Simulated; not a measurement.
bcc Na was calculated with PBEsol (plane waves, PAW).

Settings: plane-wave cutoff 520 eV, 18×18×18 k mesh, Fermi–Dirac smearing 0.1 eV, perturbation theory, force constants from a 6×6×6 q mesh, scalar-relativistic PAW data made under PBE.

Quasi-harmonic isothermal bulk modulus against temperature at zero pressure (zero-point motion included); the last value is withheld.

| T (K) | isothermal bulk modulus (GPa) |
|---|---|
| 300 | 6.3 |
| 400 | 5.7 |
| 500 | 5.1 |
| 600 | 4.3 |
| 700 | 3.5 |
| 800 | ? |

Problem. Fit a straight line to the rows shown and predict the value at 800 K.

Solution. Means: 500 K and 4.98 GPa. Σ(T − T̄)(y − ȳ) = -700.0 and Σ(T − T̄)² = 100000, so the slope is -0.007 GPa/K. At 800 K: 4.98 + (-0.007) × 300 = 2.9 GPa. The run gives 2.3 GPa.

Sodium melts between the first two rows, so the values from 400 K on are for a hypothetical superheated solid: the quasi-harmonic model doesn't see melting. Anharmonicity beyond the change of volume is left out, and so is the electrons' share.
